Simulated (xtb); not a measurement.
H6Si2, triplet, at the geometry of the source list (a higher spin typed on purpose: for a closed-shell molecule this is an excited state).

The xtb input:
```
$ xtb mol.xyz --gfn 2 --uhf 2 --gbsa thf --json

# file mol.xyz
8

Si    -1.14690000     0.11660000    -0.01720000
Si     1.14690000    -0.11660000     0.01720000
H     -1.78900000    -0.78290000    -0.98080000
H     -1.56870000     1.47340000    -0.37910000
H     -1.76070000    -0.17030000     1.28310000
H      1.56870000    -1.47340000     0.37910000
H      1.78900000     0.78290000     0.98080000
H      1.76070000     0.17030000    -1.28310000
```

### Question
What does this run give for the dipole moment, total energy, partial charges in atom order?

### Answer

The dipole moment is 0.00 D. The total energy is -6.337513 Ha and the partial charges in atom order comes out as Si1 0.34, Si2 0.34, H3 -0.12, H4 -0.11, H5 -0.11, H6 -0.11, H7 -0.12, H8 -0.11.
